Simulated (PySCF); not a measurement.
**SiH4S (Si(SH)H3) at SVWN5/STO-6G**

Aim: the vertical ionisation energy of SiH4S (Si(SH)H3) at SVWN5/STO-6G, from 2 runs. The job is set up through a Python script.

Program for the calculation: PySCF 2.14.0.

## (1) The system as given

SiH4S has 6 atoms, charge 0, and is taken as a singlet. As SMILES, `[H][Si]([H])([H])S`. The coordinates come from a GFN2-xTB relaxation.

Bond lengths: Si1–S2 2.147 Å, S2–H3 1.325 Å, Si1–H4 1.452 Å, Si1–H5 1.457 Å, Si1–H6 1.458 Å. Angles: Si1–S2–H3 97.0°, S2–Si1–H4 103.2°, S2–Si1–H5 107.7°, S2–Si1–H6 107.7°, H4–Si1–H5 113.2°, H4–Si1–H6 113.1°, H5–Si1–H6 111.3°.

## (2) The energy at SVWN5/STO-6G

The input, run.py:

```python
# Si(SH)H3
from pyscf import gto, dft

mol = gto.M(
    atom='''
Si   0.201210  -0.014540  -0.544580
S    0.253720   0.019820   1.601470
H   -1.056810   0.059910   1.795240
H    1.606010  -0.020690  -0.909950
H   -0.503230   1.180600  -0.990160
H   -0.500900  -1.225100  -0.952020
''',
    verbose=4,
    charge=0,
    max_memory=1860,
    basis='sto-6g',
    spin=0,
)

mf = dft.RKS(mol, xc='svwn')
mf.grids.level = 5
mf.conv_tol = 1e-10
mf.kernel()
if not mf.converged:
    mf = mf.newton().run(mf.mo_coeff, mf.mo_occ)

energy = mf.e_tot
print('E(%s) = %.9f' % ('SVWN5', energy))
```

Command:

```console
$ OMP_NUM_THREADS=1 python run.py
```

The program printed:

```text
PySCF version 2.14.0

[... 72 lines left out ...]
converged SCF energy = -684.971071233416
E(SVWN5) = -684.971071233
```

Wall time 2.9 s (1 thread of Arm Neoverse V1, shared host); peak memory 0.14 GiB.

## (3) The doublet cation

The input, input.py:

```python
from pyscf import gto, dft

mol = gto.M(
    atom=[
    ('Si', (0.201210, -0.014540, -0.544580)),
    ('S', (0.253720, 0.019820, 1.601470)),
    ('H', (-1.056810, 0.059910, 1.795240)),
    ('H', (1.606010, -0.020690, -0.909950)),
    ('H', (-0.503230, 1.180600, -0.990160)),
    ('H', (-0.500900, -1.225100, -0.952020)),
],
    spin=1,
    verbose=3,
    basis='sto-6g',
    max_memory=1860,
    charge=1,
)

calc0 = dft.UKS(mol, xc='svwn')
calc0.conv_tol = 1e-10
calc0.grids.level = 5
calc0.kernel()
if not calc0.converged:
    calc0 = calc0.newton().run(calc0.mo_coeff, calc0.mo_occ)

e_tot = calc0.e_tot
print('E = %.10f Eh' % e_tot)
```

Command:

```console
$ OMP_NUM_THREADS=1 python input.py
```

The program printed:

```text
converged SCF energy = -684.72176584235  <S^2> = 0.75118792  2S+1 = 2.0011876
E = -684.7217658423 Eh
```

Run time: 4.2 s. Hardware: 1 thread of Arm Neoverse V1, shared host; peak memory 0.14 GiB.

## (4) Results

Level: SVWN5/STO-6G.

```
                                          quantity          value
                       singlet SiH4S: total energy  -684.97107 Eh
                      singlet SiH4S: dipole moment         1.36 D
                        singlet SiH4S: HOMO energy       -1.80 eV
                        singlet SiH4S: LUMO energy        5.09 eV
                      singlet SiH4S: HOMO–LUMO gap        6.89 eV
                      doublet cation: total energy  -684.72177 Eh
doublet cation: HOMO energy (highest over α and β)      -12.80 eV
 doublet cation: LUMO energy (lowest over α and β)      -11.48 eV
                              doublet cation: ⟨S²⟩          0.751
vertical ionisation energy (to the doublet cation)       6.784 eV
```

The vertical ionisation energy comes to 6.78 eV (655 kJ/mol). −ε(HOMO) before ionisation, 1.80 eV, is 4.98 eV below this ionisation energy. In a minimal basis such a difference can be off by several eV, whatever the method.
